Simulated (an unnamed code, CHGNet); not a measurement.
For fluorite BaF₂, the machine-learned potential CHGNet-r²SCAN (trained on r²SCAN data) gives:

| Quantity | Value |
|---|---|
| lattice parameter a | 6.209 Å |
| elastic constant C11 | 67.9 GPa |
| elastic constant C44 | 19.5 GPa |
| polycrystal shear modulus | 18.0 GPa |

**Question.** What does PBE0 in the unnamed code (PAW) give for the same quantities?

**Answer.** 
- lattice constant a: 6.205 Å (decreases by 0.1 %)
- elastic constant C11: 93.0 GPa (increases by 37 %)
- elastic constant C44: 25.6 GPa (increases by 31 %)
- Voigt–Reuss–Hill shear modulus: 25.9 GPa (grows by 44 %)

Changes are worked out from the printed values.

Unless a cell is named, each level is at its own relaxed cell (CHGNet-r²SCAN 19.95, PBE0 19.91 Å³/atom).

The unnamed code's density-functional and Hartree–Fock values are scalar-relativistic unless marked +SOC, with PAW data made under PBE.

The unnamed code is an electronic-structure program.
